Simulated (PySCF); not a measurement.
Isomers of C3H2FNO, mass 87.012 u with the commonest isotopes. Method used: PBE0-D3(BJ)/def2-SVP geometry optimisation, gas phase in PySCF. One conformer each, none proved a minimum here; rigid rotors.

Question: Order these by rotational constant C, smallest first.
A. `Fc1ncco1`
B. `c1(ccno1)F`
C. `o1ncc(c1)F`

Answer: C (2593 MHz), B (2715 MHz), A (2801 MHz).

Question: Order these by radius of gyration √(Σ m r²/M), smallest first.
A. `Fc1ccno1`
B. `Fc1cnoc1`
C. `c1cnc(F)o1`

Answer: C (1.440 Å), A (1.463 Å), B (1.497 Å).

Question: Order these by dipole moment, largest first.
A. `n1ccc(F)o1`
B. `c1nocc1F`
C. `Fc1ncco1`
D. `Fc1ccon1`
E. `c1ncoc1F`

Answer: D (3.38 D), A (2.70 D), C (2.36 D), B (1.68 D), E (0.67 D).

```
  SMILES  point group  Ia (u·Å²)  Ib (u·Å²)  Ic (u·Å²)      κ  μa (D)  μb (D)  μc (D)
Fc1ncco1           Cs      51.91     128.50     180.41  -0.67    1.93    1.36    0.00
Fc1ccno1           Cs      51.58     134.56     186.14  -0.71    0.20    2.69    0.00
Fc1ccon1           Cs      52.03     136.42     188.45  -0.71    1.32    3.11    0.00
Fc1cnoc1           Cs      52.18     142.76     194.93  -0.73    1.56    0.62    0.00
Fc1cnco1           Cs      51.06     134.27     185.33  -0.71    0.32    0.59    0.00
```

Time and hardware: 5 timed runs behind this (PBE0-D3(BJ)/def2-SVP geometry optimisation; inputs of 8 atoms) took 20 to 40 s of wall time each (median 22 s), on one thread of Arm Neoverse N1 (where recorded). Some hosts were shared, so the times are rough.
